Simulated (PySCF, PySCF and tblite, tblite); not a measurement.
# C4H7NS: a path driven as rotation about a bond, and NMR exchange, part 2 of 2

PySCF and tblite. Atoms count from 0. Earlier steps stand in the parts before.

## (8) Shieldings, saddle of leg 1: B3LYP/pcSseg-1

What the job is given:

```
{"job": {"kind": "nmr", "xc": "B3LYP", "basis": "pcSseg-1", "pop": false}, "charge": 0, "multiplicity": 1}
C      1.982660    -0.252794     0.193570
C      0.848294     0.130329     0.745798
N     -0.366189     0.218080     0.016122
C     -1.143713    -0.990953    -0.100345
C     -0.768251     1.380275    -0.500785
S     -2.144607     1.630890    -1.345904
H      2.890134    -0.323423     0.765855
H      2.042868    -0.506837    -0.851588
H      0.776091     0.392287     1.796348
H     -1.403363    -1.369173     0.890680
H     -2.053477    -0.757932    -0.652618
H     -0.576764    -1.756176    -0.633602
H     -0.083683     2.205429    -0.323533
```

Standard output:

```text
coarse grid: 11376 points
cycle   1  E = -609.4167669074  dE =  7.976e-01  |g| = 4.498e-01  |ddm| = 3.246e+00
cycle   2  E = -609.2389621612  dE =  1.778e-01  |g| = 9.366e-01  |ddm| = 1.641e+00
cycle   3  E = -609.4736280099  dE = -2.347e-01  |g| = 1.596e-01  |ddm| = 1.151e+00
cycle   4  E = -609.4799922975  dE = -6.364e-03  |g| = 4.093e-02  |ddm| = 1.909e-01
cycle   5  E = -609.4804117185  dE = -4.194e-04  |g| = 1.310e-02  |ddm| = 5.522e-02
cycle   6  E = -609.4804530080  dE = -4.129e-05  |g| = 4.432e-03  |ddm| = 1.496e-02
cycle   7  E = -609.4804572172  dE = -4.209e-06  |g| = 8.994e-04  |ddm| = 3.450e-03
final grid: 105176 points
cycle   8  E = -609.5260360725  dE = -2.637e-05  |g| = 6.225e-03  |ddm| = 2.147e-02
cycle   9  E = -609.5260190776  dE =  1.699e-05  |g| = 9.919e-03  |ddm| = 1.435e-02
cycle  10  E = -609.5260442957  dE = -2.522e-05  |g| = 2.818e-03  |ddm| = 1.212e-02
cycle  11  E = -609.5260462893  dE = -1.994e-06  |g| = 1.971e-04  |ddm| = 2.703e-03
cycle  12  E = -609.5260462979  dE = -8.609e-09  |g| = 1.016e-04  |ddm| = 3.546e-04
cycle  13  E = -609.5260463002  dE = -2.310e-09  |g| = 3.794e-05  |ddm| = 1.106e-04
cycle  14  E = -609.5260463006  dE = -3.581e-10  |g| = 1.018e-05  |ddm| = 3.687e-05
converged SCF energy = -609.5260463006

GIAO shielding tensors (ppm)
atom      isotropic    diamagn.    paramagn.     s11        s22        s33       span
  0 C       53.267     253.694    -200.427    -65.878     67.997    157.682    223.560
  1 C       29.896     254.190    -224.294    -88.440     57.207    120.921    209.361
  2 N       81.575     330.772    -249.196    -55.202    147.929    152.000    207.202
  3 C      145.038     245.847    -100.809    115.987    144.771    174.357     58.370
  4 C      -14.103     252.080    -266.183   -163.967     12.397    109.261    273.228
  5 S      146.717    1056.977    -910.260   -412.378    122.058    730.471   1142.849
  6 H       26.210      29.339      -3.129     23.505     26.187     28.937      5.432
  7 H       26.236      31.980      -5.744     21.910     26.008     30.789      8.879
  8 H       25.072      31.162      -6.090     23.194     24.809     27.214      4.020
  9 H       29.269      29.767      -0.498     24.913     27.545     35.348     10.435
 10 H       25.839      29.582      -3.744     19.869     27.929     29.718      9.848
 11 H       29.378      30.668      -1.290     24.389     28.423     35.321     10.932
 12 H       22.817      30.142      -7.325     18.797     19.967     29.688     10.891
```

Wall time 17 s (1 thread of Intel Xeon Platinum 8488C, shared host); peak memory 0.73 GiB.

This run: HOMO -5.75 eV, LUMO -1.09 eV; dipole 4.77 D.

The fields below are evaluated on a grid from the run's orbitals.

Frontier orbitals at B3LYP/pcSseg-1, with the share of their density that lies nearest to each atom:

| orbital | energy (eV) | lies on |
| --- | --- | --- |
| HOMO | -5.75 | S5 81 %; H10, H12 about 6 % each |
| LUMO | -1.09 | C4 24 %; S5 20 %; C0, C1 about 12 % each |

ELF in a plane through or near 7 of the atoms.

Ten even steps from '0' (0.00) to '9' (1.00):
```
0000000000000000000000000000
0000000000000000000000000000
0000000000000000000121000000
0000000000000362001566300000
0000000000002999302788731000
0000000000002999624899841000
0000000146410599467226852000
0000011247750042848125852000
0001599868974468645689853000
0004999954875825510478852000
0003999955874668635311220000
0000599767872156369960000000
0000011246630163449993000000
0000000124200377546872000000
0000000000000244210000000000
0000000000000011000000000000
0000000000000000000000000000
0000000000000000000000000000
0000000000000000000000000000
0000000000000000000000000000
```
The map spans 11.2 Å across and 9.6 Å up, centred on the molecule. Atoms in the plane (x, y in Å): C0 (-2.0, 0.0), N2 (0.4, 0.2), C3 (1.0, -1.1), C4 (1.0, 1.3), H6 (-3.0, 0.0), H10 (2.1, -1.0), H12 (0.4, 2.2).

log10 of the density (e/Å³) in the same plane.

Values, 10 rows by 14 columns:
```
-4.0 -4.0 -4.0 -4.0 -4.0 -4.0 -4.0 -4.0 -4.0 -4.0 -4.0 -4.0 -4.0 -4.0
-4.0 -4.0 -4.0 -4.0 -4.0 -4.0 -3.3 -2.7 -2.8 -2.5 -2.2 -2.6 -3.3 -4.0
-4.0 -4.0 -4.0 -3.9 -3.2 -2.8 -1.9 -0.8 -1.0 -1.1 -0.8 -1.3 -2.1 -3.6
-4.0 -4.0 -3.2 -2.3 -1.7 -1.5 -1.4 -0.1  0.3  0.0  0.5 -0.5 -1.6 -3.1
-4.0 -3.2 -1.9 -0.7 -0.3 -0.1 -0.4  0.2  0.2 -0.2 -0.1 -0.7 -1.7 -3.0
-4.0 -3.0 -1.5 -0.1  0.1  0.2 -0.2  0.3  0.0 -0.5 -1.1 -1.7 -2.4 -3.5
-4.0 -3.7 -2.7 -1.7 -1.3 -1.2 -1.4 -0.2  1.1  0.1 -1.0 -2.5 -3.6 -4.0
-4.0 -4.0 -4.0 -3.2 -2.7 -2.5 -2.1 -1.0 -0.9 -1.4 -2.3 -3.5 -4.0 -4.0
-4.0 -4.0 -4.0 -4.0 -4.0 -4.0 -3.3 -2.7 -2.7 -3.0 -3.8 -4.0 -4.0 -4.0
-4.0 -4.0 -4.0 -4.0 -4.0 -4.0 -4.0 -4.0 -4.0 -4.0 -4.0 -4.0 -4.0 -4.0
```
The map spans 11.2 Å across and 9.6 Å up, centred on the molecule. Atoms in the plane (x, y in Å): C0 (-2.0, 0.0), N2 (0.4, 0.2), C3 (1.0, -1.1), C4 (1.0, 1.3), H6 (-3.0, 0.0), H10 (2.1, -1.0), H12 (0.4, 2.2).

On the surface of density 0.002 e/bohr³ the electrostatic potential runs from -1.49 V near S5 to 1.22 V near H6.

## (9) Shieldings, end: B3LYP/pcSseg-1

What the job is given:

```
{"job": {"kind": "nmr", "xc": "B3LYP", "basis": "pcSseg-1", "pop": false}, "charge": 0, "multiplicity": 1}
C      2.073966     0.257469     0.289605
C      0.889830    -0.297753     0.517964
N     -0.329452     0.024967    -0.066349
C     -1.421116    -0.893778     0.172035
C     -0.519945     1.124050    -0.810567
S     -1.909641     1.549581    -1.558921
H      2.938871    -0.089692     0.823305
H      2.237639     1.052716    -0.414604
H      0.804644    -1.112498     1.224475
H     -1.597326    -1.002942     1.243113
H     -2.317189    -0.495703    -0.301662
H     -1.194322    -1.871514    -0.255899
H      0.341701     1.774745    -0.896049
```

Standard output:

```text
coarse grid: 11376 points
cycle   1  E = -609.4205718944  dE =  8.230e-01  |g| = 4.672e-01  |ddm| = 3.261e+00
cycle   2  E = -609.2482057948  dE =  1.724e-01  |g| = 9.394e-01  |ddm| = 1.525e+00
cycle   3  E = -609.4793887602  dE = -2.312e-01  |g| = 1.622e-01  |ddm| = 1.068e+00
cycle   4  E = -609.4858712644  dE = -6.483e-03  |g| = 4.275e-02  |ddm| = 1.881e-01
cycle   5  E = -609.4862918022  dE = -4.205e-04  |g| = 1.996e-02  |ddm| = 6.660e-02
cycle   6  E = -609.4864077150  dE = -1.159e-04  |g| = 3.349e-03  |ddm| = 2.305e-02
cycle   7  E = -609.4864099317  dE = -2.217e-06  |g| = 1.348e-03  |ddm| = 3.768e-03
final grid: 105176 points
cycle   8  E = -609.5319144500  dE = -2.749e-05  |g| = 6.704e-03  |ddm| = 2.605e-02
cycle   9  E = -609.5318957820  dE =  1.867e-05  |g| = 1.070e-02  |ddm| = 1.445e-02
cycle  10  E = -609.5319244107  dE = -2.863e-05  |g| = 2.573e-03  |ddm| = 1.156e-02
cycle  11  E = -609.5319260644  dE = -1.654e-06  |g| = 3.175e-04  |ddm| = 2.572e-03
cycle  12  E = -609.5319260865  dE = -2.206e-08  |g| = 1.351e-04  |ddm| = 3.705e-04
cycle  13  E = -609.5319260905  dE = -4.034e-09  |g| = 3.776e-05  |ddm| = 1.387e-04
cycle  14  E = -609.5319260910  dE = -4.314e-10  |g| = 1.185e-05  |ddm| = 6.096e-05
converged SCF energy = -609.5319260910

GIAO shielding tensors (ppm)
atom      isotropic    diamagn.    paramagn.     s11        s22        s33       span
  0 C       86.363     255.081    -168.718     -9.320     95.964    172.444    181.764
  1 C       40.333     252.862    -212.528    -72.053     74.923    118.129    190.183
  2 N       72.559     330.456    -257.897    -73.638    113.306    178.007    251.645
  3 C      144.455     245.483    -101.028    122.688    134.017    176.659     53.971
  4 C      -11.429     253.036    -264.464   -165.534      5.260    125.987    291.521
  5 S       41.904    1056.994   -1015.090   -654.561     47.225    733.047   1387.609
  6 H       27.336      29.385      -2.049     25.701     25.857     30.449      4.748
  7 H       26.749      32.558      -5.809     24.068     25.452     30.727      6.659
  8 H       25.418      32.178      -6.760     21.913     24.393     29.949      8.037
  9 H       29.328      29.833      -0.505     25.085     27.684     35.215     10.131
 10 H       25.872      29.403      -3.530     19.406     27.688     30.523     11.117
 11 H       29.210      29.733      -0.524     25.067     27.367     35.195     10.129
 12 H       22.090      32.005      -9.916     17.245     18.107     30.917     13.672
```

It took 12 s on 1 thread of Intel Xeon Platinum 8488C, shared host; peak memory 0.73 GiB.

In short: HOMO -5.97 eV, LUMO -1.70 eV; dipole 3.83 D.

## (10) The path in numbers

What the job is given:

```
{"job": {"smiles": "C=CN(C)C=S", "charge": 0, "mult": 1, "motion": "rotation", "what": "enamine", "atoms": [1, 2], "drives": [{"terms": [["t", [0, 1, 2, 3], 0.25], ["t", [0, 1, 2, 4], 0.25], ["t", [8, 1, 2, 3], 0.25], ["t", [8, 1, 2, 4], 0.25]], "by": 180, "n": 12}], "flip": [1, 2], "study": "path", "level": {"kind": "nmr", "xc": "B3LYP", "basis": "pcSseg-1"}, "fields": [60, 800, 900], "first": 2, "seed": 249, "kind": "path"}, "charge": 0, "multiplicity": 1}
C      1.795518    -0.643548     0.569213
C      0.985536     0.395321     0.400426
N     -0.314067     0.339457    -0.073874
C     -0.876588    -0.941801    -0.429452
C     -1.040984     1.460862    -0.201708
S     -2.578495     1.558722    -0.744131
H      2.790329    -0.492135     0.944647
H      1.515265    -1.656843     0.348990
H      1.319428     1.396270     0.638685
H     -0.891928    -1.600513     0.439795
H     -1.895229    -0.781956    -0.780023
H     -0.288446    -1.403599    -1.223484
H     -0.524729     2.370248     0.093189
```

Standard output:

```text
stationary points (kcal/mol above the start)
  n  kind          group   xTB      DFT    lowest mode
  0  minimum      Cs       0.00     0.00      84.4
  1  saddle       C1       7.52     7.45    -142.7
  2  minimum      C1       1.86     3.70      50.4

GFN2-xTB energies: T/K, barrier G, reaction G (kcal/mol), k forward, k back (1/s)
 150.00     6.60     1.37    1.5e+03   7.37e+04
 200.00     6.60     1.29   5.16e+05   6.68e+06
 250.00     6.61     1.23   1.75e+07   1.03e+08
 298.15     6.63     1.17   1.72e+08   6.16e+08
 350.00     6.67     1.11      1e+09   2.47e+09
 400.00     6.72     1.06   3.55e+09   6.77e+09
 500.00     6.86     0.98    2.1e+10   2.83e+10

B3LYP/pcSseg-1 + D3(BJ) energies: T/K, barrier G, reaction G (kcal/mol), k forward, k back (1/s)
 150.00     6.54     3.20   1.87e+03   4.37e+07
 200.00     6.53     3.13    6.1e+05   8.02e+08
 250.00     6.54     3.06      2e+07   4.75e+09
 298.15     6.56     3.00   1.93e+08   1.53e+10
 350.00     6.60     2.95    1.1e+09   3.81e+10
 400.00     6.65     2.90   3.86e+09   7.42e+10
 500.00     6.79     2.82   2.24e+10   1.92e+11
```

Barriers by level (kcal/mol; entropies in cal/(mol K)). Zero-point and thermal terms come from xTB in every row. ΔG‡ leaves symmetry out; the rate counts equivalent paths (a factor of 2); effective ΔG‡, where given, is the barrier that would give that rate by Eyring's equation alone:

| level | ΔE‡ | with zero-point | ΔH‡ | ΔS‡ | ΔG‡ (298 K) | ΔE of reaction | k at 298 K (1/s) | effective ΔG‡ |
| --- | --- | --- | --- | --- | --- | --- | --- | --- |
| GFN2-xTB | 7.52 | 6.67 | 6.51 | -0.4 | 6.63 | 1.86 | 1.7e+08 | 6.22 |
| B3LYP/pcSseg-1 + D3(BJ) | 7.45 | 6.60 | 6.45 | -0.4 | 6.56 | 3.70 | 1.9e+08 | 6.15 |

Sites that the driver pairs across this motion, and where their lines would merge (no couplings; faster rotations or exchange between molecules can average them sooner):

| nucleus | sites: shielding (ppm) | proton frequency (MHz) | spread (Hz) | coalescence (K) | lines at 298 K |
| --- | --- | --- | --- | --- | --- |
| ¹³C | C3: 150.5; C3 (end): 144.5 | 900 | 1375 | not given | – |
| ¹³C | C1: 35.3; C1 (end): 40.3 | 900 | 1137 | not given | – |
| ¹³C | C4: -16.2; C4 (end): -11.4 | 900 | 1089 | not given | – |
| ¹⁵N | N2: 61.0; N2 (end): 72.6 | 900 | 1052 | not given | – |
| ¹³C | C0: 83.3; C0 (end): 86.4 | 900 | 698 | not given | – |
| ¹H | H7: 27.24; H7 (end): 26.75 | 900 | 443 | not given | – |
| ¹H | H12: 22.50; H12 (end): 22.09 | 900 | 369 | not given | – |
| ¹H | H8: 25.18; H8 (end): 25.42 | 900 | 215 | not given | – |

A dash: the driver gave no coalescence for this row (it judged the minor form too scarce).

Rows that set an atom against itself at the end compare its shielding in the two forms.

## (11) Results

This closing draws on all 2 parts.

```
                         quantity                             value
barrier (B3LYP/pcSseg-1 + D3(BJ))  ΔE‡ 7.5, ΔG‡(298 K) 6.6 kcal/mol
               barrier (GFN2-xTB)                  ΔE‡ 7.5 kcal/mol
                    rate at 298 K                       1.9e+08 s⁻¹
                  end of the path       3.7 kcal/mol from the start
```

**Reading.** DFT puts the top 7.5 kcal/mol above the start (xTB: 7.5); the rate from the DFT barrier is 1.9e+08 s⁻¹ at 298 K. An error of 1.4 kcal/mol changes that rate tenfold.
